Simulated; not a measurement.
Reaction: C2H4 (ethene, SMILES C=C) → C2H4 (parent SMILES C=C, triplet)
Each species at its own B3LYP-D3(BJ)/def2-TZVP minimum.

Total energies in hartree. UHF or UKS for unpaired electrons; spin-orbit terms are left out. Cores are frozen in correlated methods. No relativity. The spin of C2H4 (parent SMILES C=C, triplet) was assumed, and the state is the lowest solution found for it.

```tsv
species	HF/cc-pVTZ	CCSD(T)/cc-pVTZ	HF/cc-pVQZ	CCSD(T)/cc-pVQZ	CCSDT(Q)/cc-pVTZ
1: C2H4 (ethene, SMILES C=C)	-78.06404	-78.43863	-78.06933	-78.46163	-78.43977
2: C2H4 (parent SMILES C=C, triplet)	-77.99439	-78.33062	-77.99953	-78.35268	-78.33181
```

Work out the adiabatic triplet-singlet gap (0 K, harmonic B3LYP-D3(BJ) zero-point energies) in kcal/mol: take Hartree-Fock from cc-pVQZ, extrapolate the CCSD(T) correlation energy as X^-3 (X = 3, 4), and add CCSDT(Q) - CCSD(T) in cc-pVTZ. The further terms named in the bracket sum to -0.00546 hartree. 1 hartree = 627.51 kcal/mol.


Species 1: correlation (64·(-0.39230) - 27·(-0.37459))/37 = -0.40522; step -0.00114; E1 = -78.06933 + (-0.40522) + (-0.00114) = -78.47569
Species 2: correlation (64·(-0.35315) - 27·(-0.33623))/37 = -0.36550; step -0.00119; E2 = -77.99953 + (-0.36550) + (-0.00119) = -78.36622
-1·E1 +1·E2 -0.00546 = 0.10401 hartree = 65.3 kcal/mol.
